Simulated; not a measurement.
Basis-set series for C₂H₄F₃N, SMILES `CNC(F)(F)F`. The species carries charge 0 and has multiplicity 1. The structure was optimised at the PBE0-D4/def2-TZVP level.

```xyz
10

C    -0.878   -0.851   -0.265
N     0.502   -0.430   -0.102
C     0.709    0.926    0.131
F     0.300    1.661   -0.906
F     2.006    1.158    0.339
F     0.054    1.423    1.212
H    -1.494   -0.687    0.626
H    -0.887   -1.912   -0.512
H    -1.322   -0.312   -1.102
H     1.011   -0.975    0.580
```

```tsv
functional	basis	functions	energy (Eh)	HOMO (eV)	LUMO (eV)
PBE0-D4	def2-SVP	104	-432.15795	-7.86	1.74
PBE0-D4	def2-TZVPP	242	-432.67051	-8.02	1.06
ωB97M-V	def2-SVP	104	-432.45468	-10.25	3.38
ωB97M-V	def2-TZVPP	242	-432.98044	-10.42	2.45
```

Give the rows for def2-QZVPP. (Best estimate.)

Computed: 
| functional | basis | functions | energy (Eh) | HOMO (eV) | LUMO (eV) |
| --- | --- | --- | --- | --- | --- |
| PBE0-D4 | def2-QZVPP | 462 | -432.69279 | -8.05 | 0.55 |
| ωB97M-V | def2-QZVPP | 462 | -433.00160 | -10.46 | 1.65 |

Positive LUMOs are unbound and depend on the basis.

Wall-clock times of runs on this molecule (10 atoms): PBE0-D4/def2-SVP single point, 1.2 s; B97M-V/def2-TZVPP single point, 7 s; wB97M-V/def2-TZVPP single point, 11 s; PBE0-D4/def2-TZVP vibrational analysis, 2.9 min. They ran on 4 threads of Intel Xeon Platinum 8259CL. The hosts were shared, and the program was a development build.
